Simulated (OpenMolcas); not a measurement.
# SiN2H5 (SMILES N[SiH]N), step by step, part 2 of 3

OpenMolcas 26.06.

## 4. A calculation of the kind “spin-orbit” at CASSCF(9,8)/ANO-XS-VDZ (DKH2, 3 states averaged, second multiplicity 4, second roots 4) (run 12)

geom.xyz

```xyz
8

N     -1.027000     0.622100    -0.768300
Si     0.527700     0.579900    -0.050700
N      0.789500    -1.052600     0.425100
H     -1.817900     0.144500    -0.364600
H     -1.296600     1.349400    -1.406800
H      0.716400     1.354100     1.225100
H      0.730800    -1.794000    -0.255200
H      1.468900    -1.260500     1.139500
```

step12.input

```
&gateway
 coord=geom.xyz
 basis=ANO-XS-VDZ
 group=NoSym
 amfi
 angmom=0.0 0.0 0.0

&seward
 relativistic=R02E00

&rasscf
 fileorb=$CurrDir/step2.RasOrb
 spin=2
 nactel=9 0 0
 inactive=12
 ras2=8
 ciroot=3 3 1
 orblisting=Few
>>> COPY $Project.JobIph JOB001

&rasscf
 fileorb=$CurrDir/step2.RasOrb
 spin=4
 nactel=9 0 0
 inactive=12
 ras2=8
 ciroot=4 4 1
 orblisting=Few
>>> COPY $Project.JobIph JOB002

&rassi
 nrofjobiphs=2 all
 spinorbit
 socoupling=10
```

On the command line:

```console
export MOLCAS_MEM=1860
pymolcas step12.input > step12.log
```

Output:

```text
--- Start Module: gateway ---

                                              &GATEWAY

                       available to each process: 1.9 GB of memory, 1 thread

++    Symmetry information:
      ---------------------

                    Character Table for C1

                             E
                    a        1  x, y, xy, Rz, z, xz, Ry, yz, Rx, I
--

++    Basis set information:
      ----------------------

      Basis set label: N.ANO-XS...3S2P.

      Electronic valence basis set:
      ------------------
      Associated Effective Charge   7.000000 au
      Associated Actual Charge      7.000000 au
      Nuclear Model: Finite nucleus - Gaussian distribution
        Gaussian exponent, Xi/bohr**(-2):  6.28656E+08

      Shell  nPrim  nBasis  Cartesian Spherical Contaminant
         s       8       3        X
         p       4       2        X

      Basis set label: SI.ANO-XS...4S3P.

      Electronic valence basis set:
      ------------------
      Associated Effective Charge  14.000000 au
      Associated Actual Charge     14.000000 au
      Nuclear Model: Finite nucleus - Gaussian distribution
        Gaussian exponent, Xi/bohr**(-2):  4.34677E+08

      Shell  nPrim  nBasis  Cartesian Spherical Contaminant
         s      11       4        X
         p       7       3        X

      Basis set label: N.ANO-XS...3S2P.

      Electronic valence basis set:
      ------------------
      Associated Effective Charge   7.000000 au
      Associated Actual Charge      7.000000 au
      Nuclear Model: Finite nucleus - Gaussian distribution
        Gaussian exponent, Xi/bohr**(-2):  6.28656E+08

      Shell  nPrim  nBasis  Cartesian Spherical Contaminant
         s       8       3        X
         p       4       2        X

      Basis set label: H.ANO-XS...2S.

      Electronic valence basis set:
      ------------------
      Associated Effective Charge   1.000000 au
      Associated Actual Charge      1.000000 au
      Nuclear Model: Finite nucleus - Gaussian distribution
        Gaussian exponent, Xi/bohr**(-2):  2.12482E+09

      Shell  nPrim  nBasis  Cartesian Spherical Contaminant
         s       4       2        X
--

++    Molecular structure info:
      -------------------------

                    ************************************************
                    **** Cartesian Coordinates / bohr, angstrom ****
                    ************************************************

     Center  Label                x              y              z                     x              y              z
        1      N1              -1.940749       1.175599      -1.451877             -1.027000       0.622100      -0.768300
        2      SI2              0.997208       1.095852      -0.095809              0.527700       0.579900      -0.050700
        3      N3               1.491939      -1.989126       0.803323              0.789500      -1.052600       0.425100
[... 4 lines of this table left out ...]
        8      H8               2.775819      -2.382000       2.153343              1.468900      -1.260500       1.139500

                    ***************************************
                    *    InterNuclear Distances / bohr    *
                    ***************************************

               1 N1            2 SI2           3 N3            4 H4            5 H5            6 H6
    1 N1       0.000000
    2 SI2      3.236800        0.000000
    3 N3       5.185050        3.251197        0.000000
    4 H4       1.905345        4.547117        5.623391        0.000000
    5 H5       1.898523        4.535031        6.937451        3.167600        0.000000
    6 H6       5.192076        2.842552        4.794674        6.097978        6.261552        0.000000
    7 H7       5.728917        4.518963        1.904716        6.054684        7.395930        6.573974
    8 H8       6.920991        4.507504        1.904010        7.328483        8.648096        5.143985

               7 H7            8 H8
    7 H7       0.000000
    8 H8       3.147743        0.000000

                    *******************************************
                    *    InterNuclear Distances / angstrom    *
                    *******************************************

               1 N1            2 SI2           3 N3            4 H4            5 H5            6 H6
    1 N1       0.000000
    2 SI2      1.712841        0.000000
    3 N3       2.743810        1.720460        0.000000
    4 H4       1.008265        2.406231        2.975770        0.000000
    5 H5       1.004655        2.399835        3.671141        1.676222        0.000000
    6 H6       2.747528        1.504214        2.537232        3.226911        3.313471        0.000000
    7 H7       3.031612        2.391332        1.007932        3.204001        3.913757        3.478797
    8 H8       3.662431        2.385268        1.007558        3.878066        4.576375        2.722079

               7 H7            8 H8
    7 H7       0.000000
    8 H8       1.665714        0.000000

                    **************************************
                    *    Valence Bond Angles / degree    *
                    **************************************
                          Atom centers                 Phi
                      4 H4       1 N1       5 H5       112.76
                      7 H7       3 N3       8 H8       111.47
--

            Nuclear Potential Energy            111.02871088 au

--- Stop Module: gateway /rc=_RC_ALL_IS_WELL_ ---

--- Start Module: seward ---

                                              &SEWARD

[... 121 lines left out ...]
                                         RASSCF iterations: Energy and convergence statistics
[... 22 lines left out ...]
      printout of CI-coefficients larger than  0.05 for root  1
[... 6 lines left out ...]
      printout of CI-coefficients larger than  0.05 for root  2
[... 8 lines left out ...]
      printout of CI-coefficients larger than  0.05 for root  3
[... 8 lines left out ...]
      Natural orbitals and occupation numbers for root  1
[... 9 lines left out ...]
      *                                                    Final results                                                     *
[... 16 lines left out ...]
      Final state energy(ies):
[... 4 lines left out ...]
::    RASSCF root number  3 Total energy:   -401.15500852
[... 125 lines left out ...]
      Von Neumann Entropy (Root   2) =  0.76014
[... 128 lines left out ...]
      Dipole Moment (debye):
[... 68 lines left out ...]
      Natural orbitals for root   3 are written to the RASORB.3 file
[... 2 lines left out ...]
      Spin density orbitals for root   3 are written to the SPDORB.3 file
[... 96 lines left out ...]
                                         RASSCF iterations: Energy and convergence statistics
[... 20 lines left out ...]
      printout of CI-coefficients larger than  0.05 for root  1
[... 8 lines left out ...]
      printout of CI-coefficients larger than  0.05 for root  2
[... 8 lines left out ...]
      printout of CI-coefficients larger than  0.05 for root  3
[... 8 lines left out ...]
      printout of CI-coefficients larger than  0.05 for root  4
[... 10 lines left out ...]
      Natural orbitals and occupation numbers for root  1
[... 8 lines left out ...]
      Natural orbitals and occupation numbers for root  4
[... 10 lines left out ...]
      RASSCF energy for state  4                   -400.99092790
[... 13 lines left out ...]
::    RASSCF root number  2 Total energy:   -401.05295130
[... 25 lines left out ...]
      Von Neumann Entropy (Root   1) =  1.96709
[... 132 lines left out ...]
      Dipole Moment (debye):
[... 171 lines left out ...]
      Von Neumann Entropy (Root   4) =  1.73727
[... 102 lines left out ...]
      Natural orbitals for root   2 are written to the RASORB.2 file
[... 2 lines left out ...]
      Spin density orbitals for root   1 are written to the SPDORB.1 file
[... 2 lines left out ...]
      Spin density orbitals for root   4 are written to the SPDORB.4 file
[... 119 lines left out ...]
::    RASSI State    3     Total energy:    -401.15500852022717
[... 2 lines left out ...]
::    RASSI State    6     Total energy:    -401.01394526999383
[... 52 lines left out ...]
 A comparison between the dipole oscillator strengths in
[... 8 lines left out ...]
 O_p : dipole oscillator strength in velocity gauge
[... 38 lines left out ...]
::    SO-RASSI State    1     Total energy:    -401.35648576544946
[... 2 lines left out ...]
::    SO-RASSI State    4     Total energy:    -401.17849380527946
[... 2 lines left out ...]
::    SO-RASSI State    7     Total energy:    -401.05930563465347
[... 2 lines left out ...]
::    SO-RASSI State   10     Total energy:    -401.05930532320281
[... 2 lines left out ...]
::    SO-RASSI State   13     Total energy:    -401.05295105103795
[... 2 lines left out ...]
::    SO-RASSI State   16     Total energy:    -401.01394522349915
[... 2 lines left out ...]
::    SO-RASSI State   19     Total energy:    -400.99092785962159
[... 2 lines left out ...]
::    SO-RASSI State   22     Total energy:    -400.99092773452838
[... 28 lines left out ...]
++ Dipole transition strengths (SO states):
[... 3 lines left out ...]
      From   To        Osc. strength     Einstein coefficients Ax, Ay, Az (sec-1)    Total A (sec-1)
     -----------------------------------------------------------------------------------------------
         1    3       3.00952436E-02  4.96762764E+06  2.47508693E+07  9.15912772E+05  3.06344098E+07
         1    5       9.28098465E-02  1.74038287E+07  7.38887167E+07  2.97550282E+07  1.21047574E+08
         2    4       3.00952436E-02  4.96762764E+06  2.47508693E+07  9.15912772E+05  3.06344098E+07
[... 88 lines of this table left out ...]
        18   22       9.26893665E-03  2.14081082E+04  1.24340373E+05  1.20316971E+04  1.57780178E+05
     -----------------------------------------------------------------------------------------------
--

++ Velocity transition strengths (SO states):
   ------------------------------------------
        for osc. strength at least   1.00000000E-05

      From   To        Osc. strength     Einstein coefficients Ax, Ay, Az (sec-1)    Total A (sec-1)
     -----------------------------------------------------------------------------------------------
         1    3       1.48380356E-02  1.90465335E+06  1.30867190E+07  1.12491563E+05  1.51038639E+07
         1    5       3.96485357E-02  3.47983825E+06  3.59295348E+07  1.23023712E+07  5.17117443E+07
         2    4       1.48380356E-02  1.90465335E+06  1.30867190E+07  1.12491563E+05  1.51038639E+07
[... 108 lines of this table left out ...]
        20   22       7.71605832E-04  1.41318483E-08  1.55956154E-08  3.58220935E-07  3.87948399E-07
     -----------------------------------------------------------------------------------------------
--

++ Length and velocity gauge comparison (SO states):

 --------------------------------------------------
 A comparison between the dipole oscillator strengths in
 length and velocity gauge will be performed

     All dipole oscillator differences above the tolerance of   1.00000000E-01  will be printed

 Due to basis set deficiency these oscillator may be problematic

 The tolerance is defined as ABS(1-O_l/O_v)
 O_l : dipole oscillator strength in length gauge
 O_p : dipole oscillator strength in velocity gauge
 --------------------------------------------------

  Problematic transitions have been found

      From   To       Difference (%) Osc. st. (len.) Osc. st. (vel.)
     ---------------------------------------------------------------
         1    3           102.824986  3.00952436E-02  1.48380356E-02
         1    5           134.081397  9.28098465E-02  3.96485357E-02
         2    4           102.824986  3.00952436E-02  1.48380356E-02
         2    6           134.081397  9.28098465E-02  3.96485357E-02
         3    5            17.230776  3.11193797E-02  3.75977669E-02
         4    6            17.230776  3.11193797E-02  3.75977669E-02
         7    9      --------------- below threshold  2.87131034E-03
         7   10      --------------- below threshold  5.37969519E-03
         7   11            80.137408  3.18436351E-04  1.60319634E-03
         7   12            80.022583  1.62802852E-05  8.14934453E-05
         7   13            79.934146  1.26589694E-03  6.30871207E-03
         7   14      --------------- below threshold  2.65400958E-05
         7   15            61.103748  4.19102843E-03  1.07748903E-02
         7   16            60.986710  5.49879700E-04  1.40946764E-03
         7   17            61.163073  1.65664036E-02  4.26563199E-02
[... 4 lines of this table left out ...]
         7   22            68.134415  7.92957665E-05  4.71621271E-05
         8    9      --------------- below threshold  5.37969588E-03
         8   10      --------------- below threshold  2.87131039E-03
         8   11            80.022583  1.62802837E-05  8.14934380E-05
         8   12            80.137408  3.18436313E-04  1.60319616E-03
         8   13      --------------- below threshold  2.65400987E-05
         8   14            79.934146  1.26589697E-03  6.30871226E-03
         8   15            60.986710  5.49879678E-04  1.40946759E-03
         8   16            61.103748  4.19102832E-03  1.07748900E-02
[... 6 lines of this table left out ...]
         9   11            79.942989  1.26696669E-03  6.31682706E-03
         9   12      --------------- below threshold  2.12709098E-05
         9   13            80.147557  3.18748578E-04  1.60558866E-03
         9   14            79.865197  1.59558467E-05  7.92451089E-05
         9   15            61.160397  1.65213448E-02  4.25373684E-02
[... 5 lines of this table left out ...]
         9   22            68.071192  2.64839545E-03  1.57575812E-03
        10   11      --------------- below threshold  2.12709123E-05
        10   12            79.942989  1.26696673E-03  6.31682724E-03
        10   13            79.865197  1.59558471E-05  7.92451107E-05
        10   14            80.147557  3.18748541E-04  1.60558847E-03
[... 6 lines of this table left out ...]
        10   22            68.714300  9.87141764E-04  5.85096679E-04
        11   13      --------------- below threshold  1.90507839E-03
        11   14      --------------- below threshold  2.14754522E-04
        11   15            22.466988  1.14157017E-02  9.32145211E-03
        11   17            19.568937  4.17705522E-05  3.49342841E-05
        11   18            22.554987  9.25315507E-04  7.55020689E-04
        11   19           258.660072  1.06224418E-02  2.96170180E-03
        11   20           247.671193  1.42031146E-04  4.08521469E-05
        11   21           256.947891  9.19246993E-04  2.57529745E-04
        11   22           258.100145  5.56962190E-04  1.55532523E-04
        12   13      --------------- below threshold  2.14754584E-04
        12   14      --------------- below threshold  1.90507811E-03
        12   16            22.466988  1.14157016E-02  9.32145203E-03
        12   17            22.554987  9.25315584E-04  7.55020752E-04
        12   18            19.568938  4.17705743E-05  3.49343023E-05
[... 17 lines of this table left out ...]
        14   22           258.446545  1.06343104E-02  2.96677722E-03
        15   17      --------------- below threshold  5.33714267E-03
        15   18      --------------- below threshold  1.49533867E-02
        15   19            54.448787  9.19312351E-03  2.01819512E-02
        15   20            54.915634  8.93174972E-05  1.98111909E-04
        15   21            54.497803  1.16662281E-03  2.56388240E-03
        15   22            54.397213  2.61647752E-03  5.73753862E-03
        16   17      --------------- below threshold  1.49533875E-02
        16   18      --------------- below threshold  5.33714262E-03
        16   19            54.915635  8.93175165E-05  1.98111952E-04
        16   20            54.448787  9.19312398E-03  2.01819522E-02
        16   21            54.397213  2.61647737E-03  5.73753829E-03
[... 8 lines of this table left out ...]
        18   22            54.451474  9.26893665E-03  2.03495862E-02
        19   21      --------------- below threshold  7.71605984E-04
        19   22      --------------- below threshold  5.23130498E-03
        20   21      --------------- below threshold  5.23130357E-03
        20   22      --------------- below threshold  7.71605832E-04
     ---------------------------------------------------------------

 Number of problematic transitions =                   112

--

 Electric-dipole - electric-octupole not included
--- Stop Module: rassi /rc=_RC_ALL_IS_WELL_ ---
--- Module rassi spent 1 second ---

.##################.
.# Happy landing! #.
.##################.

    Timing: Wall=10.58 User=9.20 System=1.36
```

Wall time 11 s (1 thread of Intel Xeon Platinum 8375C at 2.90GHz (Ice Lake), shared host); peak memory 0.38 GiB.

The roots found:

| excited state | energy (eV) | strength | label |
| --- | --- | --- | --- |
| 1 | 4.843 | 0.0301 | doublet |
| 2 | 5.482 | 0.0928 | doublet |
| 3 | 8.087 | 0.0000 | quartet |
| 4 | 8.260 | 0.0000 | quartet |
| 5 | 9.321 | 0.0000 | quartet |
| 6 | 9.947 | 0.0000 | quartet |

Runs 13 to 18 aren't shown in full; the table further down has their settings and results.

(Part 2 of 3 ends here.)
